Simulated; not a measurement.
Input (r2SCAN/def2-TZVPD):

Input:
```yaml
crystal:
  periodic: [false, false, false]
  atoms:
    - {symbol: C, position_ang: [0.00000000, 0.00000000, 0.00000000]}
    - {symbol: F, position_ang: [0.76292155, 0.76566412, 0.76815773]}
    - {symbol: F, position_ang: [-0.78426309, -0.74930884, 0.76277441]}
    - {symbol: F, position_ang: [-0.74667016, 0.76533291, -0.78428715]}
    - {symbol: F, position_ang: [0.76801170, -0.78168819, -0.74664498]}
basis:
  gaussian:
    orbitals: def2-TZVPD
hamiltonian:
  xc: {name: r2SCAN}
magnetization: {spin_polarized: true, initial_magnetization: 2}
```

End of the output:

```
WARN dft: RAYON_NUM_THREADS=4 ignored (pool sized by the plan → 4); use --threads N
Functional definition: r2SCAN
integrals: 0.10 GiB planned
962 factors; their error is unknown
mean field: 1.03 GiB planned
mean field evaluation 1: about -11892.3702 eV, gradient 2.4e1 eV
mean field evaluation 2: about -11881.0757 eV, gradient 6.2e1 eV
mean field evaluation 4: about -11891.7080 eV, gradient 2.3e1 eV
mean field evaluation 8: about -11893.8605 eV, gradient 4.1e-3 eV
mean field evaluation 16: about -11893.9152 eV, gradient 2.7e-2 eV
mean field evaluation 32: about -11893.8602 eV, gradient 2.8e-1 eV
mean field evaluation 64: about -11893.9152 eV, gradient 2.3e-5 eV
mean field evaluation 96: about -11892.6351 eV, gradient 6.6e0 eV
mean field evaluation 128: about -11892.6156 eV, gradient 2.9e-3 eV
mean field evaluation 160: about -11892.7924 eV, gradient 6.6e-1 eV
mean field evaluation 192: about -11893.8603 eV, gradient 1.1e-1 eV
mean field -11893.91517408 eV, -437.0933206621 hartree, gradient 8.5e-6 eV, S^2 2.002736; 7 other end points of the search recorded, 0 dependent functions left out
reference -11893.91519000 eV, -437.0933212473 hartree; 22, 20 occupied and 175, 177 virtual orbitals, 962 factors
Total energy: -11893.91519000 eV, -437.0933212473 hartree
```
